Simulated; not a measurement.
Compare A (`C#CCCC`) with its isomer B (`C=C/C=C/C`).

Isolated molecules relaxed with PBE0-D4/def2-TZVP; ΔE leaves out vibrations. CCSD(T)/CBS is the MP2 limit (def2-TZVPP, def2-QZVPP) plus CCSD(T) − MP2 in def2-TZVPP, frozen cores. DFT in def2-TZVPP. B3LYP here is the variant with VWN-RPA as its local correlation; programs differ in this. One conformer a species, not always the lowest.

A:

```xyz
13

C    -0.746    0.711   -2.838
C    -0.201    0.295   -1.852
C     0.435   -0.195   -0.642
C    -0.347    0.144    0.628
C     0.340   -0.379    1.875
H    -1.225    1.076   -3.715
H     1.446    0.224   -0.573
H     0.560   -1.281   -0.717
H    -1.354   -0.275    0.545
H    -0.469    1.229    0.688
H    -0.228   -0.131    2.774
H     0.449   -1.467    1.841
H     1.340    0.049    1.986
```

B:

```xyz
13

C    -1.810    1.600   -1.108
C    -1.385    0.605   -0.330
C     0.001    0.217   -0.182
C     0.418   -0.781    0.601
C     1.833   -1.201    0.771
H    -2.861    1.851   -1.184
H    -1.116    2.193   -1.694
H    -2.109    0.030    0.244
H     0.733    0.786   -0.753
H    -0.329   -1.339    1.164
H     1.972   -2.248    0.481
H     2.144   -1.126    1.819
H     2.508   -0.588    0.170
```

**Question.** Which isomer does CCSD(T)/CBS put lower? Give the gap. (Estimate.)

**Answer.** The program gave: B, by 15.6 kcal/mol.

**Question.** Give E(B) − E(A) in kcal/mol with B3LYP-D4, CCSD/def2-TZVPP, ωB97M-V, BLYP-D4, PBE-D4, HF/def2-TZVPP, PBE0-D4. (Best estimate.)

**Answer.** The program gave: B3LYP-D4 -19.2, CCSD/def2-TZVPP -15.1, ωB97M-V -15.7, BLYP-D4 -20.2, PBE-D4 -19.8, HF/def2-TZVPP -16.1, PBE0-D4 -18.6. None reverses the order clearly.

**Question.** Does the order hold for the free energy at 298.15 K (harmonic terms from PBE0-D4)? (An estimate is asked.)

**Answer.** Computed: Yes: G(B) − G(A) = -15.4 kcal/mol, for one conformer each.

Largest T1 diagnostic: 0.011.

From BLYP to BHLYP (50 % exact exchange), in def2-TZVPP and without D4, E(B) − E(A) moves by +1.9 kcal/mol. Leaving LDA and LC-ωPBE aside and taking each functional with its dispersion term where it has one, the values, not all of them listed here, spread over 4.5 kcal/mol, from BLYP-D4 to ωB97X-V.

Wall times of runs on species here (13 atoms): BLYP-D4/def2-TZVPP single point (2 runs), 2 to 2.2 s each; PBE-D4/def2-TZVPP single point (2 runs), 2.4 to 2.6 s each; B3LYP-D4/def2-TZVPP single point (2 runs), 4 to 4.6 s each; wB97M-V/def2-TZVPP single point (2 runs), 10 to 11 s each; MP2/def2-QZVPP single point (2 runs), 26 to 27 s each; CCSD(T)/def2-TZVPP single point (2 runs), 2.5 to 2.9 min each. They ran on 4 threads of Arm Neoverse V1 (where recorded). Some hosts were shared, and the program was a development build.
